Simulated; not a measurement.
## Band gap of cubic perovskite KNbO3 (cubic high-temperature phase) at several levels of theory

No measured value is used here.

| level (code) | value (eV) |
|---|---|
| LDA | ___ |
| PBE | 1.54 |
| r²SCAN+SOC | 1.86 (indirect) |
| r²SCANh | 2.65 |
| Hartree–Fock | 10.96 |

**Question.** Fill in the missing entries.

**Answer.** 
- LDA, value (eV): 1.46

Computed values are for a static lattice. Levels without +SOC have no spin–orbit coupling; where heavier elements are present it shifts gaps, mostly down, and can invert bands.  Values are at the measured cell. Cutoffs and k meshes differ between the levels. The program's density-functional and Hartree–Fock values are scalar-relativistic unless marked +SOC, with PAW data made under PBE.
